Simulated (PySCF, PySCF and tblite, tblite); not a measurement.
# C₅H₅N: conformers and averaged spectra

Which conformers does C₅H₅N (`C#CCCC#N`) populate, and what do their averaged NMR parameters look like?

Computed with tblite 0.8.0 (tight binding) and PySCF 2.14.0 (DFT, with response routines of our own); each step states its level. Atoms count from 0 throughout.

### 1 The molecule as given

11 atoms, charge 0, multiplicity 1; geometry from: MMFF94s geometry.

Bonds of the start (Å): C0–C1 1.21, C0–H6 1.06, C1–C2 1.46, C2–C3 1.54, C2–H7 1.09, C2–H8 1.10, C3–C4 1.47, C3–H10 1.09, C3–H9 1.10, C4–N5 1.16.

### 2 GFN2-xTB relaxation, conformer 1

Job settings and geometry (Å):

```
{"job": {"xc": "GFN2-xTB", "basis": "xTB", "kind": "relax"}, "charge": 0, "multiplicity": 1}
C      2.404600     0.394900     0.146400
C      1.335400    -0.169700     0.145700
C      0.055000    -0.878700     0.173500
C     -1.081500    -0.007600    -0.403100
C     -1.456400     1.065600     0.533100
N     -1.777000     1.915500     1.248100
H      3.332700     0.911500     0.142800
H      0.140600    -1.778300    -0.434400
H     -0.185200    -1.201800     1.192200
H     -1.962900    -0.650900    -0.559700
H     -0.799900     0.402100    -1.369000
```

Started as:

```console
OMP_NUM_THREADS=1 python ens_run.py task.json out
```

The driver reads the study from task.json and runs its stages one after another.

The log of the run:

```text
step      E/eV     max force
  0    -436.94778    1.780
  1    -436.92589    3.858
  2    -436.99277    0.406
  3    -436.99814    0.749
  4    -437.00529    0.443
  5    -437.00905    0.158
  6    -437.01019    0.080
  7    -437.01114    0.105
  8    -437.01150    0.053
  9    -437.01166    0.030
 10    -437.01166    0.030
 11    -437.01173    0.030
 12    -437.01196    0.244
 13    -437.01216    0.171
 14    -437.01236    0.044
 15    -437.01251    0.043
 16    -437.01274    0.236
 17    -437.01310    0.163
 18    -437.01336    0.086
 19    -437.01378    0.106
 20    -437.01402    0.115
 21    -437.01432    0.075
 22    -437.01448    0.037
 23    -437.01463    0.065
 24    -437.01483    0.107
 25    -437.01506    0.109
 26    -437.01522    0.059
 27    -437.01530    0.023
 28    -437.01535    0.037
 29    -437.01542    0.066
 30    -437.01553    0.075
 31    -437.01563    0.056
 32    -437.01571    0.029
 33    -437.01578    0.039
 34    -437.01584    0.052
 35    -437.01590    0.042
 36    -437.01594    0.021
 37    -437.01597    0.021
 38    -437.01601    0.037
 39    -437.01605    0.043
 40    -437.01611    0.031
 41    -437.01616    0.024
 42    -437.01622    0.033
 43    -437.01630    0.059
 44    -437.01639    0.065
 45    -437.01647    0.041
 46    -437.01653    0.022
 47    -437.01658    0.041
 48    -437.01666    0.071
 49    -437.01678    0.082
 50    -437.01690    0.062
 51    -437.01698    0.028
 52    -437.01703    0.022
 53    -437.01707    0.037
 54    -437.01711    0.039
 55    -437.01715    0.024
 56    -437.01717    0.016
 57    -437.01720    0.028
 58    -437.01723    0.032
 59    -437.01726    0.026
 60    -437.01728    0.014
 61    -437.01729    0.015
 62    -437.01731    0.024
 63    -437.01732    0.024
 64    -437.01734    0.015
 65    -437.01734    0.008
 66    -437.01735    0.008
 67    -437.01735    0.015
 68    -437.01736    0.011
 69    -437.01736    0.008
 70    -437.01736    0.004
```

The energy fell by 0.070 eV, and the atoms moved 0.10 Å (root mean square).

**GFN2-xTB relaxation, conformer 2**

Job settings and geometry (Å):

```
{"job": {"xc": "GFN2-xTB", "basis": "xTB", "kind": "relax"}, "charge": 0, "multiplicity": 1}
C      2.626100    -0.276000     0.566500
C      1.439700    -0.433000     0.359800
C      0.017600    -0.647700     0.130000
C     -0.752500     0.685000     0.160300
C     -2.182900     0.457500    -0.067100
N     -3.316900     0.280800    -0.270200
H      3.660400    -0.129000     0.738900
H     -0.124600    -1.123400    -0.843900
H     -0.388300    -1.337400     0.880200
H     -0.355900     1.366400    -0.579800
H     -0.617300     1.159600     1.141900
```

The log of the run:

```text
step      E/eV     max force
  0    -436.95541    2.831
  1    -436.78478    7.797
  2    -437.01413    0.824
  3    -437.01565    1.233
  4    -437.02680    0.413
  5    -437.03210    0.315
  6    -437.03411    0.175
  7    -437.03465    0.063
  8    -437.03491    0.051
  9    -437.03504    0.048
 10    -437.03512    0.025
 11    -437.03512    0.025
 12    -437.03516    0.039
 13    -437.03531    0.031
 14    -437.03537    0.031
 15    -437.03561    0.112
 16    -437.03586    0.083
 17    -437.03596    0.052
 18    -437.03605    0.026
 19    -437.03610    0.036
 20    -437.03616    0.027
 21    -437.03618    0.016
 22    -437.03619    0.011
 23    -437.03620    0.014
 24    -437.03622    0.019
 25    -437.03624    0.019
 26    -437.03626    0.014
 27    -437.03627    0.013
 28    -437.03628    0.012
 29    -437.03630    0.014
 30    -437.03633    0.019
 31    -437.03636    0.021
 32    -437.03639    0.014
 33    -437.03641    0.010
 34    -437.03642    0.008
 35    -437.03643    0.008
 36    -437.03643    0.006
 37    -437.03643    0.003
```

Relaxing gained 0.081 eV and moved the atoms by 0.04 Å on average (rms).

### 3 DFT optimisation, start 1: PBE0-D3(BJ)/def2-SVP

Job settings and geometry (Å):

```
{"job": {"kind": "geom", "xc": "PBE0", "basis": "def2-SVP", "d3": "d3bj", "grid": 1, "maxiter": 40}, "charge": 0, "multiplicity": 1}
C      2.316942     0.448056     0.181478
C      1.300674    -0.182406     0.180563
C      0.049662    -0.913413     0.152235
C     -1.090671    -0.035467    -0.395684
C     -1.358166     1.070312     0.489077
N     -1.570545     1.934410     1.205988
H      3.214681     0.989733     0.196834
H      0.162520    -1.793829    -0.487296
H     -0.194104    -1.248863     1.164732
H     -2.005289    -0.627756    -0.494075
H     -0.820279     0.361894    -1.378300
```

The log of the run:

```text
step      E/eV     max force
  0     -6740.86167   1.8903
  1     -6740.92371   0.2370
  2     -6740.92499   0.1155
  3     -6740.92535   0.0234
```

Run time: 16 s. Hardware: 1 thread of Arm Neoverse V1, shared host; peak memory 0.43 GiB.

Relaxing gained 0.064 eV and moved the atoms by 0.06 Å on average (rms).

### 4 DFT optimisation, start 2: PBE0-D3(BJ)/def2-SVP

Job settings and geometry (Å):

```
{"job": {"kind": "geom", "xc": "PBE0", "basis": "def2-SVP", "d3": "d3bj", "grid": 1, "maxiter": 40}, "charge": 0, "multiplicity": 1}
C      2.586607    -0.252823     0.561663
C      1.425587    -0.459962     0.361361
C      0.011644    -0.665336     0.123719
C     -0.742141     0.677117     0.170891
C     -2.148005     0.477051    -0.066092
N     -3.259810     0.293048    -0.257090
H      3.608761    -0.094626     0.735041
H     -0.126417    -1.132855    -0.855773
H     -0.388577    -1.341821     0.884828
H     -0.349645     1.355630    -0.592266
H     -0.612581     1.147247     1.150219
```

The log of the run:

```text
step      E/eV     max force
  0     -6740.89560   1.8768
  1     -6740.95294   0.1635
  2     -6740.95381   0.0502
  3     -6740.95388   0.0244
```

Wall time 15 s (1 thread of Arm Neoverse V1, shared host); peak memory 0.43 GiB.

Relaxing gained 0.058 eV and moved the atoms by 0.03 Å on average (rms).

### 5 Shieldings, conformer 1: PBE0/pcSseg-1

Job settings and geometry (Å):

```
{"job": {"xc": "PBE0", "basis": "pcSseg-1", "kind": "nmr", "pop": true}, "charge": 0, "multiplicity": 1}
C      2.379596     0.425461     0.190325
C      1.334734    -0.184463     0.171138
C      0.063507    -0.894031     0.140552
C     -1.102074    -0.034636    -0.374757
C     -1.414371     1.094418     0.493363
N     -1.663595     1.981949     1.192005
H      3.306885     0.967229     0.212918
H      0.152297    -1.778074    -0.511738
H     -0.173700    -1.271642     1.148311
H     -2.006610    -0.656204    -0.467563
H     -0.871243     0.352663    -1.379002
```

The log of the run:

```text
coarse grid: 9592 points
cycle   1  E = -247.7732975785  dE =  7.078e-01  |g| = 4.851e-01  |ddm| = 3.180e+00
cycle   2  E = -247.6225843547  dE =  1.507e-01  |g| = 9.625e-01  |ddm| = 1.257e+00
cycle   3  E = -247.8292055267  dE = -2.066e-01  |g| = 1.516e-01  |ddm| = 7.781e-01
cycle   4  E = -247.8344922490  dE = -5.287e-03  |g| = 3.620e-02  |ddm| = 1.468e-01
cycle   5  E = -247.8346673295  dE = -1.751e-04  |g| = 2.467e-02  |ddm| = 3.928e-02
cycle   6  E = -247.8348103610  dE = -1.430e-04  |g| = 4.028e-03  |ddm| = 1.797e-02
cycle   7  E = -247.8348144880  dE = -4.127e-06  |g| = 7.670e-04  |ddm| = 3.700e-03
final grid: 93896 points
cycle   8  E = -247.8716628198  dE = -2.248e-05  |g| = 4.863e-03  |ddm| = 3.149e-02
cycle   9  E = -247.8716634028  dE = -5.830e-07  |g| = 4.735e-03  |ddm| = 9.287e-03
cycle  10  E = -247.8716689286  dE = -5.526e-06  |g| = 9.915e-04  |ddm| = 4.239e-03
cycle  11  E = -247.8716691543  dE = -2.257e-07  |g| = 2.881e-04  |ddm| = 8.119e-04
cycle  12  E = -247.8716691733  dE = -1.895e-08  |g| = 8.370e-05  |ddm| = 2.189e-04
cycle  13  E = -247.8716691744  dE = -1.137e-09  |g| = 4.662e-05  |ddm| = 7.463e-05
cycle  14  E = -247.8716691748  dE = -4.335e-10  |g| = 1.071e-05  |ddm| = 3.587e-05
converged SCF energy = -247.8716691748

GIAO shielding tensors (ppm)
atom      isotropic    diamagn.    paramagn.     s11        s22        s33       span
  0 C      106.038     258.136    -152.098     30.882     34.622    252.609    221.728
  1 C      101.369     263.291    -161.922      1.719      7.939    294.450    292.731
  2 C      166.081     245.869     -79.789    155.316    167.386    175.539     20.223
  3 C      165.633     248.040     -82.407    154.079    165.754    177.066     22.987
  4 C       61.548     259.836    -198.288    -56.181    -50.606    291.431    347.613
  5 N      -42.322     339.051    -381.373   -219.966   -210.105    303.104    523.071
  6 H       29.199      32.963      -3.763     24.138     24.293     39.166     15.027
  7 H       29.048      27.301       1.747     23.519     27.946     35.679     12.160
  8 H       28.826      27.628       1.197     24.190     27.712     34.575     10.386
  9 H       29.186      27.217       1.968     24.045     27.781     35.732     11.687
 10 H       29.052      28.260       0.792     24.999     27.745     34.413      9.414
```

Wall time 9.6 s (1 thread of Arm Neoverse V1, shared host); peak memory 0.7 GiB.

This run: HOMO -8.13 eV, LUMO 0.35 eV; dipole 3.97 D.

### 6 Single-point energy, conformer 1: PBE0/def2-TZVP

Changed since step 5:

```diff
@@ -1,2 +1,2 @@
-{"job": {"xc": "PBE0", "basis": "pcSseg-1", "kind": "nmr", "pop": true}, "charge": 0, "multiplicity": 1}
+{"job": {"xc": "PBE0", "basis": "def2-TZVP", "kind": "sp"}, "charge": 0, "multiplicity": 1}
 C      2.379596     0.425461     0.190325
```

The log of the run:

```text
coarse grid: 9592 points
cycle   1  E = -247.9364607289  dE =  7.010e-01  |g| = 5.074e-01  |ddm| = 3.044e+00
cycle   2  E = -247.7819247906  dE =  1.545e-01  |g| = 9.805e-01  |ddm| = 1.595e+00
cycle   3  E = -247.9945580552  dE = -2.126e-01  |g| = 1.743e-01  |ddm| = 1.118e+00
cycle   4  E = -248.0013455026  dE = -6.787e-03  |g| = 4.263e-02  |ddm| = 1.567e-01
cycle   5  E = -248.0016354997  dE = -2.900e-04  |g| = 2.567e-02  |ddm| = 4.370e-02
cycle   6  E = -248.0017863944  dE = -1.509e-04  |g| = 5.189e-03  |ddm| = 1.625e-02
cycle   7  E = -248.0017931417  dE = -6.747e-06  |g| = 9.788e-04  |ddm| = 4.721e-03
final grid: 93896 points
cycle   8  E = -247.9892719122  dE = -4.397e-05  |g| = 5.016e-03  |ddm| = 1.130e-01
cycle   9  E = -247.9892729215  dE = -1.009e-06  |g| = 4.498e-03  |ddm| = 1.043e-02
cycle  10  E = -247.9892780101  dE = -5.089e-06  |g| = 4.800e-04  |ddm| = 4.773e-03
cycle  11  E = -247.9892780320  dE = -2.189e-08  |g| = 3.652e-04  |ddm| = 5.214e-04
cycle  12  E = -247.9892780624  dE = -3.047e-08  |g| = 1.044e-04  |ddm| = 2.463e-04
cycle  13  E = -247.9892780650  dE = -2.550e-09  |g| = 2.156e-05  |ddm| = 8.384e-05
cycle  14  E = -247.9892780651  dE = -7.708e-11  |g| = 1.196e-05  |ddm| = 2.461e-05
converged SCF energy = -247.9892780651
```

Run time: 9.1 s. Hardware: 1 thread of Arm Neoverse V1, shared host; peak memory 0.87 GiB.

This run: HOMO -8.11 eV, LUMO 0.23 eV; dipole 4.04 D.

### 7 Shieldings, conformer 2: PBE0/pcSseg-1

Job settings and geometry (Å):

```
{"job": {"xc": "PBE0", "basis": "pcSseg-1", "kind": "nmr", "pop": false}, "charge": 0, "multiplicity": 1}
C      2.623173    -0.268319     0.568398
C      1.444285    -0.452628     0.365374
C      0.022911    -0.653770     0.124057
C     -0.758465     0.669691     0.164736
C     -2.183695     0.476511    -0.068617
N     -3.312291     0.302761    -0.254797
H      3.670409    -0.110267     0.748275
H     -0.122661    -1.138543    -0.855022
H     -0.386744    -1.347371     0.876386
H     -0.367202     1.365094    -0.594132
H     -0.624297     1.159511     1.141844
```

The log of the run:

```text
coarse grid: 9592 points
cycle   1  E = -247.7768292184  dE =  7.054e-01  |g| = 4.796e-01  |ddm| = 3.269e+00
cycle   2  E = -247.6297042194  dE =  1.471e-01  |g| = 9.535e-01  |ddm| = 1.306e+00
cycle   3  E = -247.8310991357  dE = -2.014e-01  |g| = 1.413e-01  |ddm| = 8.035e-01
cycle   4  E = -247.8357265480  dE = -4.627e-03  |g| = 3.145e-02  |ddm| = 1.353e-01
cycle   5  E = -247.8358926978  dE = -1.661e-04  |g| = 1.849e-02  |ddm| = 3.669e-02
cycle   6  E = -247.8359697009  dE = -7.700e-05  |g| = 4.582e-03  |ddm| = 1.469e-02
cycle   7  E = -247.8359750283  dE = -5.327e-06  |g| = 8.459e-04  |ddm| = 3.999e-03
final grid: 93896 points
cycle   8  E = -247.8728614056  dE = -2.310e-05  |g| = 4.766e-03  |ddm| = 3.352e-02
cycle   9  E = -247.8728621486  dE = -7.430e-07  |g| = 4.578e-03  |ddm| = 8.555e-03
cycle  10  E = -247.8728673635  dE = -5.215e-06  |g| = 4.439e-04  |ddm| = 3.748e-03
cycle  11  E = -247.8728674018  dE = -3.828e-08  |g| = 2.002e-04  |ddm| = 4.612e-04
cycle  12  E = -247.8728674084  dE = -6.572e-09  |g| = 1.102e-04  |ddm| = 1.914e-04
cycle  13  E = -247.8728674111  dE = -2.750e-09  |g| = 1.177e-05  |ddm| = 8.157e-05
cycle  14  E = -247.8728674111  dE = -1.154e-11  |g| = 9.578e-06  |ddm| = 1.463e-05
converged SCF energy = -247.8728674111

GIAO shielding tensors (ppm)
atom      isotropic    diamagn.    paramagn.     s11        s22        s33       span
  0 C      106.797     257.850    -151.053     33.294     35.205    251.893    218.599
  1 C      101.035     259.172    -158.137      1.239      5.477    296.388    295.149
  2 C      165.973     248.381     -82.408    150.899    165.168    181.853     30.954
  3 C      166.165     247.532     -81.367    149.411    165.169    183.916     34.504
  4 C       61.675     258.712    -197.037    -56.316    -52.231    293.573    349.889
  5 N      -41.178     338.535    -379.713   -213.653   -209.653    299.772    513.425
  6 H       29.272      32.526      -3.254     24.259     24.295     39.262     15.003
  7 H       28.836      28.160       0.676     23.738     28.650     34.120     10.383
  8 H       28.836      27.471       1.365     23.731     28.663     34.113     10.381
  9 H       29.037      28.198       0.839     24.318     28.871     33.923      9.605
 10 H       29.036      27.647       1.389     24.309     28.890     33.910      9.601
```

It took 7.9 s on 1 thread of Arm Neoverse V1, shared host; peak memory 0.7 GiB.

This run: HOMO -8.27 eV, LUMO 0.36 eV; dipole 3.51 D.

(Part 1 of 2 ends here.)
